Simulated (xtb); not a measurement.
# GFN2-xTB run of [CH6N3]+ (guanidine, conjugate monoacid)

Aim: the vertical singlet–triplet gap of [CH6N3]+ (guanidine, conjugate monoacid) at GFN2-xTB, from 2 runs. 

The results are computed with xtb 6.7.1.

3 further runs of the same task are left out: 3 set aside as unsound or not needed.

## Step 1: The structure to begin with

The species is [CH6N3]+ (10 atoms), meant as a singlet with charge +1. SMILES: `NC(N)=[NH2+]`. The shape is that of a PBE0-D4/def2-TZVP optimisation. This is one conformer, not always the lowest.

Bond lengths: N1–C2 1.326 Å, C2–N3 1.326 Å, C2–N4 1.326 Å, N1–H5 1.006 Å, N1–H6 1.006 Å, N3–H7 1.006 Å, N3–H8 1.006 Å, N4–H9 1.006 Å, N4–H10 1.006 Å. Some angles: N1–C2–N3 120.0°, N1–C2–N4 120.0°, N3–C2–N4 120.0°, C2–N1–H5 121.3°, C2–N1–H6 121.3°, C2–N3–H7 121.3°, C2–N3–H8 121.3°, C2–N4–H9 121.3°, C2–N4–H10 121.3°, H5–N1–H6 117.4°.

## Step 2: Energy and forces at GFN2-xTB

in.coord reads:

```
$coord angs
    -1.1136000     0.5122000    -0.5069000  N
    -0.0000000    -0.0000000     0.0000000  C
     0.5113000    -1.1120000    -0.5113000  N
     0.6025000     0.6000000     1.0181000  N
    -1.6679000     0.0017000    -1.1729000  H
    -1.4373000     1.4262000    -0.2403000  H
     1.2621000    -1.6006000    -0.0542000  H
     0.1634000    -1.5002000    -1.3713000  H
     1.5201000     0.3212000     1.3205000  H
     0.1596000     1.3516000     1.5183000  H
$end
```

Run with:

```bash
$ xtb in.coord --gfn 2 --json --grad --chrg 1 -u 0 > xtb.out
```

Log, shortened:

```text
* xtb version 6.7.1
[...]
          :  # basis functions                  22          :
[...]
          :  # electrons                        24          :
[...]
          :  Hamiltonian                  GFN2-xTB          :
[...]
          :  net charge                          1          :
          :  unpaired electrons                  0          :
[...]
   *** convergence criteria satisfied after 8 iterations ***
[...]
         ::                     SUMMARY                     ::
         :::::::::::::::::::::::::::::::::::::::::::::::::::::
         :: total energy             -13.560255952185 Eh    ::
         :: gradient norm              0.005770248707 Eh/a0 ::
         :: HOMO-LUMO gap              5.950812267357 eV    ::
         ::.................................................::
         :: SCC energy               -13.762211741677 Eh    ::
         :: -> isotropic ES            0.111308808995 Eh    ::
         :: -> anisotropic ES         -0.009487667382 Eh    ::
         :: -> anisotropic XC          0.009696930705 Eh    ::
         :: -> dispersion             -0.003412971130 Eh    ::
         :: repulsion energy           0.201955789492 Eh    ::
         :: add. restraining           0.000000000000 Eh    ::
         :: total charge               1.000000000000 e     ::
         :::::::::::::::::::::::::::::::::::::::::::::::::::::
[...]
        12        2.0000           -0.6203179             -16.8797 (HOMO)
        13                         -0.4016295             -10.9289 (LUMO)
[...]
     #   Z          covCN         q      C6AA      α(0)
     1   7 N        2.654    -0.222    25.852     7.551
     2   6 C        2.731     0.256    22.696     7.800
     3   7 N        2.654    -0.222    25.853     7.551
     4   7 N        2.654    -0.222    25.853     7.552
     5   1 H        0.860     0.235     0.943     1.522
     6   1 H        0.860     0.235     0.943     1.522
     7   1 H        0.860     0.235     0.943     1.522
     8   1 H        0.860     0.235     0.943     1.522
     9   1 H        0.860     0.235     0.943     1.522
    10   1 H        0.860     0.235     0.944     1.522
[...]
     #   Z sym  total        # sym  WBO       # sym  WBO       # sym  WBO
 ---------------------------------------------------------------------------
     1   7 N    3.413 --     2 C    1.325     6 H    0.926     5 H    0.926
                             3 N    0.103     4 N    0.103
     2   6 C    3.976 --     1 N    1.325     3 N    1.325     4 N    1.324
     3   7 N    3.413 --     2 C    1.325     8 H    0.926     7 H    0.926
                             1 N    0.103     4 N    0.103
     4   7 N    3.413 --     2 C    1.324     9 H    0.926    10 H    0.926
                             1 N    0.103     3 N    0.103
     5   1 H    0.945 --     1 N    0.926
     6   1 H    0.945 --     1 N    0.926
     7   1 H    0.945 --     3 N    0.926
     8   1 H    0.945 --     3 N    0.926
     9   1 H    0.945 --     4 N    0.926
    10   1 H    0.945 --     4 N    0.926
[...]
molecular dipole:
                 x           y           z       tot (Debye)
 q only:       -0.000      -0.000      -0.000
   full:       -0.000      -0.000       0.000       0.001
molecular quadrupole (traceless):
[...]
          | TOTAL ENERGY              -13.560255952185 Eh   |
          | GRADIENT NORM               0.005770248707 Eh/α |
          | HOMO-LUMO GAP               5.950812267357 eV   |
           -------------------------------------------------
[...]
```

Standard error:

```text
normal termination of xtb
```

It took 0.025 s on 1 thread of Intel Xeon 6975P-C (Granite Rapids), shared host.

## Step 3: The triplet at the same level

.CHRG reads:

```
1
```

.UHF reads:

```
2
```

in.coord is that of step 2.

Run with:

```bash
$ xtb --json --grad -- in.coord | tee xtb.out
```

Log, shortened:

```text
* xtb version 6.7.1
[...]
          :  # basis functions                  22          :
[...]
          :  # electrons                        24          :
[...]
          :  Hamiltonian                  GFN2-xTB          :
[...]
          :  net charge                          1          :
          :  unpaired electrons                  2          :
[...]
   *** convergence criteria satisfied after 16 iterations ***
[...]
         ::                     SUMMARY                     ::
         :::::::::::::::::::::::::::::::::::::::::::::::::::::
         :: total energy             -13.324240729500 Eh    ::
         :: gradient norm              0.185676903176 Eh/a0 ::
         :: HOMO-LUMO gap              3.949376236590 eV    ::
         ::.................................................::
         :: SCC energy               -13.526196518993 Eh    ::
         :: -> isotropic ES            0.102134052619 Eh    ::
         :: -> anisotropic ES         -0.010860034510 Eh    ::
         :: -> anisotropic XC          0.013368513411 Eh    ::
         :: -> dispersion             -0.003401346164 Eh    ::
         :: repulsion energy           0.201955789492 Eh    ::
         :: add. restraining           0.000000000000 Eh    ::
         :: total charge               1.000000000000 e     ::
         :::::::::::::::::::::::::::::::::::::::::::::::::::::
[...]
        13        1.0000           -0.3712550             -10.1024 (HOMO)
        14                         -0.2261181              -6.1530 (LUMO)
[...]
     #   Z          covCN         q      C6AA      α(0)
     1   7 N        2.654    -0.167    24.624     7.370
     2   6 C        2.731     0.087    26.042     8.355
     3   7 N        2.654    -0.167    24.624     7.370
     4   7 N        2.654    -0.167    24.624     7.370
     5   1 H        0.860     0.236     0.940     1.519
     6   1 H        0.860     0.236     0.940     1.519
     7   1 H        0.860     0.236     0.940     1.519
     8   1 H        0.860     0.236     0.940     1.519
     9   1 H        0.860     0.236     0.940     1.519
    10   1 H        0.860     0.236     0.940     1.519
[...]
          | TOTAL ENERGY              -13.324240729500 Eh   |
          | GRADIENT NORM               0.185676903176 Eh/α |
          | HOMO-LUMO GAP               3.949376236590 eV   |
           -------------------------------------------------
[...]
```

Standard error:

```text
normal termination of xtb
```

Wall time 0.025 s (1 thread of Intel Xeon 6975P-C (Granite Rapids), shared host).

## Step 4: Outcome

Level: GFN2-xTB.

| quantity | value |
| --- | --- |
| singlet: total energy | -13.56026 Eh |
| singlet: HOMO energy | -16.88 eV |
| singlet: LUMO energy | -10.93 eV |
| singlet: HOMO–LUMO gap | 5.95 eV |
| singlet: dispersion energy | -8.96 kJ/mol |
| singlet: largest force on an atom | 0.116 eV/Å |
| singlet: mean polarisability (D4 model) | 39.6 bohr³ |
| triplet: total energy | -13.32424 Eh |
| triplet: HOMO energy (partly filled) | -10.10 eV |
| triplet: LUMO energy | -6.15 eV |
| triplet: dispersion energy | -8.93 kJ/mol |
| triplet: largest force on an atom | 5.511 eV/Å |
| triplet: mean polarisability (D4 model) | 39.6 bohr³ |
| vertical energy of the triplet above the singlet | 6.422 eV |

What this shows: The method runs without spin polarisation, so open shells lack the exchange term that lowers high spin: such gaps come out too high and can have the wrong sign. At this shape the triplet lies 6.42 eV (148 kcal/mol) above the singlet. Mulliken charges (triplet) run from -0.17 on N4 to +0.24 on H6.
